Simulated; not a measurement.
```yaml
crystal:
  periodic: [false, false, false]
  atoms:
    - {symbol: C, position_ang: [-0.959328, -0.744041, 1.566746]}
    - {symbol: C, position_ang: [-0.058813, -0.195769, 0.420881]}
    - {symbol: N, position_ang: [1.316177, -0.158768, 0.422110]}
    - {symbol: C, position_ang: [1.697643, 0.428182, -0.833131]}
    - {symbol: C, position_ang: [0.538738, 0.751995, -1.607546]}
    - {symbol: N, position_ang: [-0.577081, 0.347249, -0.792812]}
    - {symbol: H, position_ang: [-0.284149, -1.132550, 2.402864]}
    - {symbol: H, position_ang: [-1.627195, -1.606872, 1.208505]}
    - {symbol: H, position_ang: [-1.640763, 0.072275, 2.000754]}
    - {symbol: H, position_ang: [2.785152, 0.584475, -1.109231]}
    - {symbol: H, position_ang: [0.405918, 1.217070, -2.629977]}
    - {symbol: H, position_ang: [-1.596310, 0.436752, -1.049143]}
basis:
  gaussian: {orbitals: cc-pVTZ-DK, point_charges: [{charge: 0.50, position_ang: [6.205, -0.859, -0.673]}]}
hamiltonian: {xc: {name: HF}, pseudopotentials: {relativity: scalar}}
output: {forces: true}
```

```sh
$ dft run in.yaml --threads 4 --pin off --events-out ev --progress --plain --max-ram 10444MiB
```

It prints (some lines left out):

```
Functional definition: HF
1680 factors; their error is unknown
mean field evaluation 1: about -7180.4452 eV, gradient 3.7e1 eV
mean field evaluation 2: about -7183.4538 eV, gradient 2.0e1 eV
mean field evaluation 4: about -7184.3901 eV, gradient 2.1e0 eV
mean field evaluation 8: about -7184.4019 eV, gradient 9.0e-2 eV
mean field -7184.44921612 eV, -264.0236388978 hartree, gradient 2.3e-5 eV, S^2 0.000000; 0 other end points of the search recorded, 0 dependent functions left out
reference -7184.44921612 eV, -264.0236388978 hartree; 22, 22 occupied and 242, 242 virtual orbitals, 1680 factors
Total energy: -7184.44921612 eV, -264.0236388978 hartree
Relativity: scalar
Atom 0 at    -0.959328    -0.744041     1.566746 Å, force     0.012061    -0.134984     0.296162 eV/Å
Atom 1 at    -0.058813    -0.195769     0.420881 Å, force     2.390142     0.958360    -1.927550 eV/Å
Atom 2 at     1.316177    -0.158768     0.422110 Å, force    -3.828501     0.914145    -2.279153 eV/Å
Atom 3 at     1.697643     0.428182    -0.833131 Å, force    -2.770482     0.064035    -0.347785 eV/Å
Atom 4 at     0.538738     0.751995    -1.607546 Å, force     1.063668    -0.957389     2.116780 eV/Å
Atom 5 at    -0.577081     0.347249    -0.792812 Å, force     1.047327    -0.307923     0.729283 eV/Å
Atom 6 at    -0.284149    -1.132550     2.402864 Å, force    -1.143963     0.706799    -1.514290 eV/Å
Atom 7 at    -1.627195    -1.606872     1.208505 Å, force     1.219759     1.533285     0.500967 eV/Å
Atom 8 at    -1.640763     0.072275     2.000754 Å, force     1.245850    -1.347957    -0.858664 eV/Å
Atom 9 at     2.785152     0.584475    -1.109231 Å, force    -2.134364    -0.266437     0.538452 eV/Å
Atom 10 at     0.405918     1.217070    -2.629977 Å, force     0.235634    -0.906531     2.006120 eV/Å
Atom 11 at    -1.596310     0.436752    -1.049143 Å, force     2.699888    -0.245621     0.711605 eV/Å
Dipole moment:    -0.864040     0.113808    -0.258233 e Å
```

It took 4.1 s on 4 threads of an Arm Neoverse V1 on a shared host, with 0.84 GiB of host memory at the peak.
